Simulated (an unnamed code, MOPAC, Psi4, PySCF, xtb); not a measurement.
Complex: H2O (SMILES O) (first 3 atoms) with C2H2 (SMILES C#C); geometry from B3LYP-D3(BJ)/def2-TZVP, rigid monomers moved along the line of their centres of mass till O1···H6 is 2.48 Å.
(charge 0, multiplicity 1):
```xyz
7

O      0.085    -0.311    -0.110
H      0.944    -0.138    -0.509
H     -0.540     0.245    -0.587
C     -0.064    -0.104     3.424
C     -0.097     0.041     4.613
H     -0.033    -0.227     2.362
H     -0.128     0.166     5.668
```

| level | interaction energy (kcal/mol) | minus CCSD(T)/CBS(aug-cc-pVDZ, aug-cc-pVTZ) | cost |
|---|---|---|---|
| PM3 | -0.95 | 1.62 | - |
| PM7 | -1.35 | 1.23 | - |
| GFN1-xTB | -1.38 | 1.19 | - |
| GFN2-xTB | -1.66 | 0.91 | - |
| HF/6-31G* | -2.53 | 0.05 | - |
| r2SCAN/def2-TZVPPD | -2.34 | 0.23 | ×2 |
| B3LYP/def2-TZVPPD | -2.10 | 0.48 | ×2 |
| wB97M-V/def2-TZVPPD | -2.53 | 0.05 | ×3 |
| MP2/aug-cc-pVDZ | -2.38 | 0.20 | - |
| MP2/CBS(aug-cc-pVDZ, aug-cc-pVTZ) | -2.52 | 0.05 | - |
| SCS-MP2/aug-cc-pVTZ | -2.26 | 0.31 | - |
| CCSD(T)/aug-cc-pVTZ | -2.51 | 0.07 | ×400* |
| CCSD(T)/CBS(aug-cc-pVDZ, aug-cc-pVTZ) | -2.58 | 0.00 | ×400* |
| SAPT0/jun-cc-pV(D+d)Z | -2.78 | -0.20 | - |

 The comparison column counts from a level with limits of its own.

The rows run from -2.78 (SAPT0/jun-cc-pV(D+d)Z) to -0.95 kcal/mol (PM3). The 3 functionals in def2-TZVPPD without D3 or D4 span 0.43, from wB97M-V to B3LYP.

Interaction energies are E(AB) − E(A) − E(B) at the monomers' geometry in the complex; basis-set methods are counterpoise corrected.

Cores are frozen in the correlated methods. CBS: X⁻³ extrapolation of the correlation energy, Hartree–Fock from the larger set. Rows in 6-31G* carry no dispersion term and start afresh at each structure (6-31G* with six Cartesian d functions). The state that PM3, PM7 reach isn't checked; PM7 holds dispersion and hydrogen-bond terms.

The values were computed with the unnamed code (Gaussian basis) for Hartree–Fock, density functionals and correlated methods; MOPAC for PM3, PM7 (differences of heats of formation); Psi4 for SAPT; PySCF for 6-31G* rows; xtb for the GFN methods. Each number belongs to the level named beside it.

Costs are rough ratios of core time to PBE/def2-TZVPPD (about 2.0 s over the structures, on one shared machine); a dash marks a level with no comparable run of its own. A star marks coupled-cluster runs past 200 virtual orbitals, where the program's memory plan changes under this machine's limit, so their costs aren't comparable with smaller runs.

The unnamed code is a quantum-chemistry and plane-wave program.
